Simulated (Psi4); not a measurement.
# A workflow on PO (Phosphorus monoxide), part 2 of 2

Psi4 1.11. The steps go on from the part before.

### Step 3. The harmonic vibrations at UPBEh-3c/def2-mSVP (density fitting) (run 2)

Contents of op.xyz:

```xyz
2
OP
O      0.000000     0.000000    -0.016916
P      0.000000     0.000000     1.463825
```

Contents of calc.py:

```python
import psi4

psi4.set_memory(1600000000)
psi4.set_num_threads(1)
psi4.core.set_output_file('run.log', False)

with open('op.xyz') as f:
    atoms = ''.join(f.readlines()[2:])
m = psi4.geometry('0 2\n' + atoms + 'symmetry c1')

psi4.set_options({
    'reference': 'uks',
    't': 600.0,
    'rotational_symmetry_number': 1,
})

e, wfn = psi4.frequency('PBEH-3C', molecule=m, return_wfn=True)
print(f'total energy {e:.8f} hartree = {e * 27.211386:.5f} eV')
print('wavenumbers / cm^-1:', wfn.frequencies().np.round(1))
for k in ('ZPVE', 'ENTHALPY', 'GIBBS FREE ENERGY'):
    print(f'{k}: {psi4.variable(k):.8f} Eh')
```

Started as:

```
$ python calc.py
```

run.log, shortened:

```text
[...]
  Running in c1 symmetry.
[...]
  Nuclear repulsion =   42.884788953908888
[...]
  Multiplicity = 2
[...]
  Nalpha       = 12
  Nbeta        = 11
[...]
    Number of basis functions: 33
[...]
   @DF-UKS iter   1:  -415.83024456911716   -3.47571e-01   1.72240e-02 DIIS/ADIIS
[...]
   @DF-UKS iter  13:  -415.96636488393330   -2.27374e-12   9.36768e-09 DIIS
[...]
   @S^2 Observed:                7.544647687E-01
[...]
  @DF-UKS Final Energy:  -415.96636488393330
   => Energetics <=
    Nuclear Repulsion Energy =             42.9083964833905398
    One-Electron Energy =                -660.3147768770795665
    Two-Electron Energy =                 219.8366173436260738
    DFT Exchange-Correlation Energy =     -18.3969641105700106
    Empirical Dispersion Energy =           0.0003622766996715
    VV10 Nonlocal Energy =                  0.0000000000000000
    Total Energy =                       -415.9663648839332950
[...]
 Multipole Moments:
 ------------------------------------------------------------------------------------
     Multipole            Electronic (a.u.)      Nuclear  (a.u.)        Total (a.u.)
 ------------------------------------------------------------------------------------
 L = 1.  Multiply by 2.5417464519 to convert [e a0] to [Debye]
 Dipole X            :         -0.0000000            0.0000000           -0.0000000
 Dipole Y            :          0.0000000            0.0000000            0.0000000
 Dipole Z            :          1.3098391           -0.4683876            0.8414515
 Magnitude           :                                                    0.8414515
[...]
  -Total Gradient:
     Atom            X                  Y                   Z
    ------   -----------------  -----------------  -----------------
       1        0.000000000000    -0.000000000000     0.001118260527
       2        0.000000000000    -0.000000000000    -0.001105071269
[...]
  ==> Harmonic Vibrational Analysis <==
[...]
  Freq [cm^-1]                1322.8038
[...]
  IR activ [km/mol]            38.0702
[...]
  Total E_0, Enthalpy at 0 [K]                                                         -415.96335219 [Eh]
[...]
  Total H, Enthalpy at  600.00 [K]                                                     -415.95643819 [Eh]
[...]
  Total G, Gibbs energy at  600.00 [K]                                                 -416.01120965 [Eh]
[...]
```

The script printed:

```text
total energy -415.96636576 hartree = -11319.02134 eV
wavenumbers / cm^-1: [1322.8]
ZPVE: 0.00301357 Eh
ENTHALPY: -415.95643819 Eh
GIBBS FREE ENERGY: -416.01120965 Eh
```

It took 11 s on 1 thread of Intel Xeon 6975P-C (Granite Rapids), shared host; peak memory 0.26 GiB.

### Step 4. A single-point energy at UMP2/def2-TZVPP (density fitting, density fitting for correlation) (run 3)

Contents of op.sdf:

```

     RDKit          3D

  2  1  0  0  0  0  0  0  0  0999 V2000
    0.0000    0.0000   -0.0169 O   0  0  0  0  0  1  0  0  0  0  0  0
    0.0000    0.0000    1.4638 P   0  0  0  0  0  1  0  0  0  0  0  0
  2  1  1  0
M  RAD  2   1   2   2   3
M  END
$$$$
```

Contents of op.py:

```python
import psi4
from rdkit import Chem

psi4.set_memory('1600 MB')
psi4.set_num_threads(1)
psi4.core.set_output_file('psi4.out', False)

rd = Chem.SDMolSupplier('op.sdf', removeHs=False, sanitize=False)[0]
xyz = rd.GetConformer().GetPositions()
atoms = '\n'.join(f'{a.GetSymbol()} {x:.4f} {y:.4f} {z:.4f}' for a, (x, y, z) in zip(rd.GetAtoms(), xyz))
m = psi4.geometry('0 2\n' + atoms + '')

psi4.set_options({
    'basis': 'def2-TZVPP',
    'reference': 'uhf',
    'num_frozen_docc': 6,
})

energy_value, wavefunction = psi4.energy("mp2", return_wfn=True)
print('E =', round(energy_value, 9))
```

Started as:

```
$ python op.py
```

psi4.out, shortened:

```text
[...]
  Running in c2v symmetry.
[...]
  Nuclear repulsion =   42.885976416829884
[...]
  Multiplicity = 2
[...]
  Nalpha       = 12
  Nbeta        = 11
[...]
    Number of basis functions: 73
[...]
   @DF-UHF iter   1:  -415.52329904591375   -6.93862e-01   1.19285e-02 ADIIS/DIIS
[...]
   @DF-UHF iter  18:  -415.62144463875291   -3.01270e-12   9.12955e-09 DIIS
[...]
   @S^2 Observed:                7.717313508E-01
[...]
    Orbital Energies [Eh]
    ---------------------
    Alpha Occupied:
       1A1   -80.024350     2A1   -20.588144     3A1    -7.564154
       1B1    -5.465764     1B2    -5.454590     4A1    -5.453297
       5A1    -1.359526     6A1    -0.763533     2B1    -0.602536
       7A1    -0.555507     2B2    -0.527776     3B1    -0.338765
    Alpha Virtual:
       3B2     0.008865     8A1     0.139090     4B1     0.323891
       4B2     0.343778     9A1     0.362586    10A1     0.394714
       1A2     0.396005    11A1     0.420028     5B1     0.525770
       5B2     0.556622    12A1     0.598252     6B1     0.662049
       6B2     0.669893    13A1     0.812244    14A1     1.001655
[...]
  @DF-UHF Final Energy:  -415.62144463875291
   => Energetics <=
    Nuclear Repulsion Energy =             42.8859764168298838
    One-Electron Energy =                -660.2575742310237956
    Two-Electron Energy =                 201.7501531754409996
    Total Energy =                       -415.6214446387529051
  UHF NO Occupations:
  HONO-2 :    2 B1 1.9966641
  HONO-1 :    7 A1 1.9928004
[...]
 Multipole Moments:
 ------------------------------------------------------------------------------------
     Multipole            Electronic (a.u.)      Nuclear  (a.u.)        Total (a.u.)
 ------------------------------------------------------------------------------------
 L = 1.  Multiply by 2.5417464519 to convert [e a0] to [Debye]
 Dipole X            :          0.0000000            0.0000000            0.0000000
 Dipole Y            :          0.0000000            0.0000000            0.0000000
 Dipole Z            :          1.5232595           -0.4686325            1.0546270
 Magnitude           :                                                    1.0546270
[...]
```

On the terminal:

```text
E = -415.975959112
```

It took 1.6 s on 1 thread of Intel Xeon 6975P-C (Granite Rapids), shared host; peak memory 0.24 GiB.

### Step 5. Outcome

This closing draws on all 2 parts.

| quantity | value |
| --- | --- |
| run 1, UPBEh-3c/def2-mSVP: total energy at the end | -415.96637 Eh |
| run 1, UPBEh-3c/def2-mSVP: dipole moment | 2.14 D |
| run 1, UPBEh-3c/def2-mSVP: HOMO energy (highest over α and β) | -6.52 eV |
| run 1, UPBEh-3c/def2-mSVP: LUMO energy (lowest over α and β) | -2.51 eV |
| run 1, UPBEh-3c/def2-mSVP: bond length | 1.481 Å |
| run 1, UPBEh-3c/def2-mSVP: ⟨S²⟩ | 0.754 |
| run 2, UPBEh-3c/def2-mSVP: harmonic wavenumber | 1323 cm⁻¹ |
| run 2, UPBEh-3c/def2-mSVP: zero-point energy | 7.9 kJ/mol |
| run 2, UPBEh-3c/def2-mSVP: ideal-gas entropy at 600 K (symmetry number 1 as used) | 57.3 cal/(mol K) |
| run 3, UMP2/def2-TZVPP: total energy | -415.97596 Eh |
| run 3, UMP2/def2-TZVPP: HOMO energy (Hartree–Fock orbitals) (highest over α and β) | -9.22 eV |
| run 3, UMP2/def2-TZVPP: LUMO energy (Hartree–Fock orbitals) (lowest over α and β) | 0.24 eV |
| run 3, UMP2/def2-TZVPP: correlation energy (6 core orbitals frozen) | -354.5 mEh |
| run 3, UMP2/def2-TZVPP: ⟨S²⟩ of the reference determinant | 0.772 |

In words: The optimisation (run 1, UPBEh-3c/def2-mSVP) took 4 steps and changed the energy by -0.023 eV. The one mode (run 2, UPBEh-3c/def2-mSVP) is real, so the shape is a minimum at this level.
